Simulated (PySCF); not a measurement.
PySCF job for SiCl4, SMILES [Si](Cl)(Cl)(Cl)Cl, PBE0/def2-TZVP. Geometry optimised at ωB97X-D3(BJ)/def2-SVP. The isomer is the one that the SMILES or the coordinates give; other isomers of the formula were not compared.

```python
import numpy as np
from pyscf import gto, scf, dft, lo
from pyscf.data import radii
from pyscf.prop.polarizability import rks as pol

mol = gto.M(
    atom='''
    Cl    1.17159266   -1.17159266    1.17159266
    Si    0.00000000    0.00000000    0.00000000
    Cl   -1.17159266   -1.17159266   -1.17159266
    Cl   -1.17159265    1.17159266    1.17159266
    Cl    1.17159265    1.17159265   -1.17159266
    ''',
    basis='def2-TZVP',
    charge=0,
    spin=0,
    symmetry=True,
    max_memory=1600,
    verbose=4,
)
mf = dft.RKS(mol, xc='pbe0').density_fit(auxbasis='def2-universal-jkfit')
mf.grids.level = 3
mf.conv_tol = 1e-10
mf.max_cycle = 100
mf.kernel()
mf.analyze()

dm = mf.make_rdm1()
dma, dmb = (dm[0], dm[1]) if dm.ndim == 3 else (dm / 2, dm / 2)
S, Zs, sl = mol.intor('int1e_ovlp'), mol.atom_charges(), mol.aoslice_by_atom()[:, 2:]
def atom_sum(d, blocks=sl):
    return np.array([d[p0:p1].sum() for p0, p1 in blocks])
pop = {'Mulliken': (atom_sum(np.diag(dma @ S)), atom_sum(np.diag(dmb @ S)))}
for name, c in (('lowdin', lo.orth_ao(mol, 'lowdin', pre_orth_ao=None)), ('meta_lowdin', lo.orth_ao(mol, 'meta_lowdin'))):
    c = S @ c
    pop[name] = (atom_sum(np.diag(c.T @ dma @ c)), atom_sum(np.diag(c.T @ dmb @ c)))
orbo = mf.mo_coeff[:, mf.mo_occ > 0]
c = S @ lo.vec_lowdin(lo.iao.iao(mol, orbo), S)
ref = lo.iao.reference_mol(mol).aoslice_by_atom()[:, 2:]
pop['IAO'] = (atom_sum(np.diag(c.T @ dma @ c), ref), atom_sum(np.diag(c.T @ dmb @ c), ref))
for name, (a, b) in pop.items():
    print(name, 'charges', (Zs - a - b).round(4), 'spin', (a - b).round(4))
PS, RS = (dma + dmb) @ S, (dma - dmb) @ S
mayer = np.array([[(PS[a:b, c:d] * PS[c:d, a:b].T + RS[a:b, c:d] * RS[c:d, a:b].T).sum() for c, d in sl] for a, b in sl])
c = S @ lo.orth_ao(mol, 'lowdin', pre_orth_ao=None)
wa, wb = c.T @ dma @ c, c.T @ dmb @ c
wiberg = np.array([[2 * (wa[a:b, e:f]**2 + wb[a:b, e:f]**2).sum() for e, f in sl] for a, b in sl])
for i in range(mol.natm):
    for j in range(i):
        if max(mayer[i, j], wiberg[i, j]) > 0.1:
            print(f'bond order {mol.atom_symbol(j)}{j + 1}-{mol.atom_symbol(i)}{i + 1}: Mayer {mayer[i, j]:.3f}, Wiberg (Lowdin) {wiberg[i, j]:.3f}')
# multipoles about the centre of nuclear charge
Zn = np.array([gto.charge(mol.atom_pure_symbol(i)) for i in range(mol.natm)])
O = Zn @ mol.atom_coords() / Zn.sum()
R = mol.atom_coords() - O
with mol.with_common_orig(O):
    r, rr = mol.intor('int1e_r'), mol.intor('int1e_rr').reshape(3, 3, mol.nao, mol.nao)
dip = (Zs @ R - np.einsum('xij,ij->x', r, dma + dmb)) * 2.541746473
q2 = np.einsum('a,ax,ay->xy', Zs, R, R) - np.einsum('xyij,ij->xy', rr, dma + dmb)
quad = (1.5 * q2 - 0.5 * np.trace(q2) * np.eye(3)) * 1.3450342
print('dipole / D', dip.round(4), 'traceless quadrupole (Buckingham) / D A', quad.round(4))
# charges fitted to the electrostatic potential on shells of 1.4 to 2.0 van der Waals radii
rv = radii.VDW[Zn]
leb = dft.LebedevGrid.MakeAngularGrid(50)[:, :3]
pts = np.vstack([p for s in (1.4, 1.6, 1.8, 2.0) for i in range(mol.natm) for p in [mol.atom_coord(i) + s * rv[i] * leb]
                 for p in [p[(np.linalg.norm(p[:, None] - mol.atom_coords(), axis=2) >= s * rv - 1e-6).all(1)]]])
A = 1 / np.linalg.norm(pts[:, None] - mol.atom_coords(), axis=2)
V = A @ Zs - np.hstack([np.einsum('gij,ij->g', mol.intor('int1e_grids', grids=p), dma + dmb) for p in np.array_split(pts, 40)])
n = mol.natm
esp = np.linalg.solve(np.block([[A.T @ A, np.ones((n, 1))], [np.ones((1, n)), np.zeros((1, 1))]]), np.r_[A.T @ V, mol.charge])[:n]
print('ESP charges', esp.round(4))
p = pol.Polarizability(mf)
p.max_cycle_cphf = 60
try:
    alpha = p.polarizability()
except RuntimeError as err:
    print('polarisability failed:', err)
```

Program output:

```
PySCF version 2.14.0

[INPUT] verbose = 4
[INPUT] num. atoms = 5
[INPUT] num. electrons = 82
[INPUT] charge = 0
[INPUT] spin (= nelec alpha-beta = 2S) = 0
[INPUT] symmetry True subgroup None
[INPUT] Mole.unit = angstrom
[INPUT] Symbol           X                Y                Z      unit          X                Y                Z       unit  Magmom
[INPUT]  1 Cl     1.171592660000  -1.171592660000   1.171592660000 AA    2.213989256951  -2.213989256951   2.213989256951 Bohr   0.0
[INPUT]  2 Si     0.000000000000   0.000000000000   0.000000000000 AA    0.000000000000   0.000000000000   0.000000000000 Bohr   0.0
[INPUT]  3 Cl    -1.171592660000  -1.171592660000  -1.171592660000 AA   -2.213989256951  -2.213989256951  -2.213989256951 Bohr   0.0
[INPUT]  4 Cl    -1.171592650000   1.171592660000   1.171592660000 AA   -2.213989238053   2.213989256951   2.213989256951 Bohr   0.0
[INPUT]  5 Cl     1.171592650000   1.171592650000  -1.171592660000 AA    2.213989238053   2.213989238053  -2.213989256951 Bohr   0.0

nuclear repulsion = 525.160198672178
point group symmetry = Td, use subgroup D2
symmetry origin: [ 0.00000000e+00 -3.91772485e-09  0.00000000e+00]
symmetry axis x: [ 1.00000000e+00 -2.13384728e-09 -7.11282742e-10]
symmetry axis y: [ 2.13384728e-09  1.00000000e+00 -2.13384737e-09]
symmetry axis z: [7.11282746e-10 2.13384737e-09 1.00000000e+00]
num. orbitals of irrep A = 47
num. orbitals of irrep B1 = 46
num. orbitals of irrep B2 = 46
num. orbitals of irrep B3 = 46
number of shells = 65
number of NR pGTOs = 315
number of NR cGTOs = 185
basis = def2-TZVP
ecp = {}


[settings echo left out]
init E= -2130.4324749135
HOMO (B3) = -0.369539365713873  LUMO (A) = -0.0574900468190194  gap/eV = 8.49129
cycle= 1 E= -2129.80372348561  delta_E= 0.629  |g|= 0.43  |ddm|= 2.19
HOMO (B3) = -0.342614312373733  LUMO (A) = -0.0520162417526286  gap/eV = 7.90758
cycle= 2 E= -2129.75946556921  delta_E= 0.0443  |g|= 0.612  |ddm|= 0.825
HOMO (B3) = -0.344451367119529  LUMO (A) = -0.0198217282504771  gap/eV = 8.83362
cycle= 3 E= -2129.84837281244  delta_E= -0.0889  |g|= 0.0694  |ddm|= 0.483
HOMO (B3) = -0.352416696261201  LUMO (A) = -0.0272178931041935  gap/eV = 8.84911
cycle= 4 E= -2129.84941017331  delta_E= -0.00104  |g|= 0.0181  |ddm|= 0.058
HOMO (B3) = -0.350766725224322  LUMO (A) = -0.0249154101675764  gap/eV = 8.86687
cycle= 5 E= -2129.84947913613  delta_E= -6.9e-05  |g|= 0.00155  |ddm|= 0.0139
HOMO (B3) = -0.350945295515086  LUMO (A) = -0.0250221607738759  gap/eV = 8.86882
cycle= 6 E= -2129.84947956998  delta_E= -4.34e-07  |g|= 0.000344  |ddm|= 0.00166
HOMO (B3) = -0.350912631883279  LUMO (A) = -0.0249954968088311  gap/eV = 8.86866
cycle= 7 E= -2129.84947959134  delta_E= -2.14e-08  |g|= 3.29e-05  |ddm|= 0.000274
HOMO (B3) = -0.350913825545639  LUMO (A) = -0.0249974091658842  gap/eV = 8.86864
cycle= 8 E= -2129.84947959161  delta_E= -2.71e-10  |g|= 3.11e-06  |ddm|= 2.65e-05
HOMO (B3) = -0.350914233793958  LUMO (A) = -0.0249980254405919  gap/eV = 8.86863
cycle= 9 E= -2129.84947959162  delta_E= -9.55e-12  |g|= 4.76e-07  |ddm|= 4.55e-06
HOMO (B3) = -0.350914124361275  LUMO (A) = -0.024997843833404  gap/eV = 8.86863
Extra cycle  E= -2129.84947959162  delta_E= 6.82e-12  |g|= 6.29e-07  |ddm|= 9.42e-07
converged SCF energy = -2129.84947959162
**** SCF Summaries ****
Total Energy =                       -2129.849479591615818
Nuclear Repulsion Energy =             525.160198672178126
One-electron Energy =                -3990.344990707717443
Two-electron Energy =                 1335.335312443923613
Two-electron Coulomb Energy =         1468.720968756533011
DFT Exchange-Correlation Energy =     -133.385656312609512
HOMO-LUMO gap [eV] =                     8.868633719646496
Wave-function symmetry = A
occupancy for each irrep:      A   B1   B2   B3
                              11   10   10   10
**** MO energy ****
MO #1 (A #1), energy= -101.729039787631 occ= 2
MO #2 (B1 #1), energy= -101.72903654802 occ= 2
MO #3 (B2 #1), energy= -101.72903654802 occ= 2
MO #4 (B3 #1), energy= -101.72903654802 occ= 2
MO #5 (A #2), energy= -66.3893979604163 occ= 2
MO #6 (A #3), energy= -9.55643802569537 occ= 2
MO #7 (B1 #2), energy= -9.55643642765763 occ= 2
MO #8 (B2 #2), energy= -9.55643642765766 occ= 2
MO #9 (B3 #2), energy= -9.55643642765773 occ= 2
MO #10 (B1 #3), energy= -7.2883851217454 occ= 2
MO #11 (B2 #3), energy= -7.28838512174536 occ= 2
MO #12 (B3 #3), energy= -7.2883851217453 occ= 2
MO #13 (A #4), energy= -7.28837668162318 occ= 2
MO #14 (B1 #4), energy= -7.2830869241816 occ= 2
MO #15 (B2 #4), energy= -7.28308692418509 occ= 2
MO #16 (B3 #4), energy= -7.28308692418858 occ= 2
MO #17 (A #5), energy= -7.28308637829265 occ= 2
MO #18 (A #6), energy= -7.28308637828464 occ= 2
MO #19 (B1 #5), energy= -7.28308522177872 occ= 2
MO #20 (B2 #5), energy= -7.2830852217752 occ= 2
MO #21 (B3 #5), energy= -7.28308522177168 occ= 2
MO #22 (A #7), energy= -5.45623757878369 occ= 2
MO #23 (B1 #6), energy= -3.79076414130988 occ= 2
[...]
MO #175 (B3 #44), energy= 10.7881438884883 occ= 0
MO #176 (B1 #44), energy= 10.788143889137 occ= 0
MO #177 (B2 #44), energy= 10.7881438888126 occ= 0
MO #178 (B3 #45), energy= 11.1165769663256 occ= 0
MO #179 (B2 #45), energy= 11.1165769676736 occ= 0
MO #180 (B1 #45), energy= 11.1165769690218 occ= 0
MO #181 (A #46), energy= 11.626876931923 occ= 0
MO #182 (B1 #46), energy= 24.8930838941621 occ= 0
MO #183 (B2 #46), energy= 24.8930838951156 occ= 0
MO #184 (B3 #46), energy= 24.8930838960686 occ= 0
MO #185 (A #47), energy= 25.1402424831088 occ= 0
 ** Mulliken pop on meta-lowdin orthogonal AOs  **
 ** Mulliken pop  **
pop of  0 Cl 1s           1.99999
pop of  0 Cl 2s           1.99975
pop of  0 Cl 3s           1.85576
pop of  0 Cl 4s           0.00205
pop of  0 Cl 5s           0.00019
pop of  0 Cl 2px          1.99993
pop of  0 Cl 2py          1.99993
pop of  0 Cl 2pz          1.99993
pop of  0 Cl 3px          1.78289
pop of  0 Cl 3py          1.78289
pop of  0 Cl 3pz          1.78289
pop of  0 Cl 4px          0.00222
pop of  0 Cl 4py          0.00222
pop of  0 Cl 4pz          0.00222
pop of  0 Cl 5px          0.00041
pop of  0 Cl 5py          0.00041
pop of  0 Cl 5pz          0.00041
pop of  0 Cl 6px          0.00016
pop of  0 Cl 6py          0.00016
pop of  0 Cl 6pz          0.00016
pop of  0 Cl 3dxy         0.00617
pop of  0 Cl 3dyz         0.00617
pop of  0 Cl 3dz^2        0.00317
pop of  0 Cl 3dxz         0.00617
pop of  0 Cl 3dx2-y2      0.00317
pop of  0 Cl 4dxy         0.00039
pop of  0 Cl 4dyz         0.00039
pop of  0 Cl 4dz^2        0.00043
pop of  0 Cl 4dxz         0.00039
pop of  0 Cl 4dx2-y2      0.00043
pop of  0 Cl 4f-3         0.00026
pop of  0 Cl 4f-2         0.00070
pop of  0 Cl 4f-1         0.00027
pop of  0 Cl 4f+0         0.00025
pop of  0 Cl 4f+1         0.00027
pop of  0 Cl 4f+2         0.00028
pop of  0 Cl 4f+3         0.00026
pop of  1 Si 1s           1.99999
pop of  1 Si 2s           1.99974
pop of  1 Si 3s           0.91173
pop of  1 Si 4s           0.01400
pop of  1 Si 5s           0.00022
pop of  1 Si 2px          1.99991
pop of  1 Si 2py          1.99991
pop of  1 Si 2pz          1.99991
pop of  1 Si 3px          0.64388
pop of  1 Si 3py          0.64388
pop of  1 Si 3pz          0.64388
pop of  1 Si 4px          0.01644
pop of  1 Si 4py          0.01644
pop of  1 Si 4pz          0.01644
pop of  1 Si 5px          0.00122
pop of  1 Si 5py          0.00122
pop of  1 Si 5pz          0.00122
pop of  1 Si 6px          0.00002
pop of  1 Si 6py          0.00002
pop of  1 Si 6pz          0.00002
pop of  1 Si 3dxy         0.01573
pop of  1 Si 3dyz         0.01573
pop of  1 Si 3dz^2        0.01942
pop of  1 Si 3dxz         0.01573
pop of  1 Si 3dx2-y2      0.01942
pop of  1 Si 4dxy         0.00513
pop of  1 Si 4dyz         0.00513
pop of  1 Si 4dz^2        0.00164
pop of  1 Si 4dxz         0.00513
pop of  1 Si 4dx2-y2      0.00164
pop of  1 Si 4f-3         0.00073
pop of  1 Si 4f-2         0.00454
pop of  1 Si 4f-1         0.00119
pop of  1 Si 4f+0         0.00005
pop of  1 Si 4f+1         0.00119
pop of  1 Si 4f+2         0.00188
pop of  1 Si 4f+3         0.00073
pop of  2 Cl 1s           1.99999
pop of  2 Cl 2s           1.99975
pop of  2 Cl 3s           1.85576
pop of  2 Cl 4s           0.00205
pop of  2 Cl 5s           0.00019
pop of  2 Cl 2px          1.99993
pop of  2 Cl 2py          1.99993
pop of  2 Cl 2pz          1.99993
pop of  2 Cl 3px          1.78289
pop of  2 Cl 3py          1.78289
pop of  2 Cl 3pz          1.78289
pop of  2 Cl 4px          0.00222
pop of  2 Cl 4py          0.00222
pop of  2 Cl 4pz          0.00222
pop of  2 Cl 5px          0.00041
pop of  2 Cl 5py          0.00041
pop of  2 Cl 5pz          0.00041
pop of  2 Cl 6px          0.00016
pop of  2 Cl 6py          0.00016
pop of  2 Cl 6pz          0.00016
pop of  2 Cl 3dxy         0.00617
pop of  2 Cl 3dyz         0.00617
pop of  2 Cl 3dz^2        0.00317
pop of  2 Cl 3dxz         0.00617
pop of  2 Cl 3dx2-y2      0.00317
pop of  2 Cl 4dxy         0.00039
pop of  2 Cl 4dyz         0.00039
pop of  2 Cl 4dz^2        0.00043
pop of  2 Cl 4dxz         0.00039
pop of  2 Cl 4dx2-y2      0.00043
pop of  2 Cl 4f-3         0.00026
pop of  2 Cl 4f-2         0.00070
pop of  2 Cl 4f-1         0.00027
pop of  2 Cl 4f+0         0.00025
pop of  2 Cl 4f+1         0.00027
pop of  2 Cl 4f+2         0.00028
pop of  2 Cl 4f+3         0.00026
pop of  3 Cl 1s           1.99999
pop of  3 Cl 2s           1.99975
pop of  3 Cl 3s           1.85576
pop of  3 Cl 4s           0.00205
pop of  3 Cl 5s           0.00019
pop of  3 Cl 2px          1.99993
pop of  3 Cl 2py          1.99993
pop of  3 Cl 2pz          1.99993
pop of  3 Cl 3px          1.78289
pop of  3 Cl 3py          1.78289
pop of  3 Cl 3pz          1.78289
pop of  3 Cl 4px          0.00222
pop of  3 Cl 4py          0.00222
pop of  3 Cl 4pz          0.00222
pop of  3 Cl 5px          0.00041
pop of  3 Cl 5py          0.00041
pop of  3 Cl 5pz          0.00041
pop of  3 Cl 6px          0.00016
pop of  3 Cl 6py          0.00016
pop of  3 Cl 6pz          0.00016
pop of  3 Cl 3dxy         0.00617
pop of  3 Cl 3dyz         0.00617
pop of  3 Cl 3dz^2        0.00317
pop of  3 Cl 3dxz         0.00617
pop of  3 Cl 3dx2-y2      0.00317
pop of  3 Cl 4dxy         0.00039
pop of  3 Cl 4dyz         0.00039
pop of  3 Cl 4dz^2        0.00043
pop of  3 Cl 4dxz         0.00039
pop of  3 Cl 4dx2-y2      0.00043
pop of  3 Cl 4f-3         0.00026
pop of  3 Cl 4f-2         0.00070
pop of  3 Cl 4f-1         0.00027
pop of  3 Cl 4f+0         0.00025
pop of  3 Cl 4f+1         0.00027
pop of  3 Cl 4f+2         0.00028
pop of  3 Cl 4f+3         0.00026
pop of  4 Cl 1s           1.99999
pop of  4 Cl 2s           1.99975
pop of  4 Cl 3s           1.85576
pop of  4 Cl 4s           0.00205
pop of  4 Cl 5s           0.00019
pop of  4 Cl 2px          1.99993
pop of  4 Cl 2py          1.99993
pop of  4 Cl 2pz          1.99993
pop of  4 Cl 3px          1.78289
pop of  4 Cl 3py          1.78289
pop of  4 Cl 3pz          1.78289
pop of  4 Cl 4px          0.00222
pop of  4 Cl 4py          0.00222
pop of  4 Cl 4pz          0.00222
pop of  4 Cl 5px          0.00041
pop of  4 Cl 5py          0.00041
pop of  4 Cl 5pz          0.00041
pop of  4 Cl 6px          0.00016
pop of  4 Cl 6py          0.00016
pop of  4 Cl 6pz          0.00016
pop of  4 Cl 3dxy         0.00617
pop of  4 Cl 3dyz         0.00617
pop of  4 Cl 3dz^2        0.00317
pop of  4 Cl 3dxz         0.00617
pop of  4 Cl 3dx2-y2      0.00317
pop of  4 Cl 4dxy         0.00039
pop of  4 Cl 4dyz         0.00039
pop of  4 Cl 4dz^2        0.00043
pop of  4 Cl 4dxz         0.00039
pop of  4 Cl 4dx2-y2      0.00043
pop of  4 Cl 4f-3         0.00026
pop of  4 Cl 4f-2         0.00070
pop of  4 Cl 4f-1         0.00027
pop of  4 Cl 4f+0         0.00025
pop of  4 Cl 4f+1         0.00027
pop of  4 Cl 4f+2         0.00028
pop of  4 Cl 4f+3         0.00026
 [note: PySCF takes these on meta-Lowdin orbitals]
 ** Mulliken atomic charges  **
charge of    0Cl =     -0.24373
charge of    1Si =      0.97491
charge of    2Cl =     -0.24373
charge of    3Cl =     -0.24373
charge of    4Cl =     -0.24373
Dipole moment(X, Y, Z, Debye): -0.00000, -0.00000,  0.00000
Mulliken charges [-0.1639  0.6555 -0.1639 -0.1639 -0.1639] spin [0. 0. 0. 0. 0.]
lowdin charges [ 0.2936 -1.1743  0.2936  0.2936  0.2936] spin [0. 0. 0. 0. 0.]
meta_lowdin charges [-0.2437  0.9749 -0.2437 -0.2437 -0.2437] spin [0. 0. 0. 0. 0.]
IAO charges [-0.2718  1.0872 -0.2718 -0.2718 -0.2718] spin [0. 0. 0. 0. 0.]
bond order Cl1-Si2: Mayer 1.234, Wiberg (Lowdin) 1.906
bond order Si2-Cl3: Mayer 1.234, Wiberg (Lowdin) 1.906
bond order Si2-Cl4: Mayer 1.234, Wiberg (Lowdin) 1.906
bond order Si2-Cl5: Mayer 1.234, Wiberg (Lowdin) 1.906
dipole / D [-0. -0.  0.] traceless quadrupole (Buckingham) / D A [[-0. -0.  0.]
 [-0.  0.  0.]
 [ 0.  0.  0.]]
ESP charges [ 0.0339 -0.1355  0.0339  0.0339  0.0339]
Isotropic polarizability 67.4049045137
Polarizability anisotropy 1.56554527495e-07
```

The calculation finished and met its thresholds.

Cost: about 50 core-seconds (a rough figure).
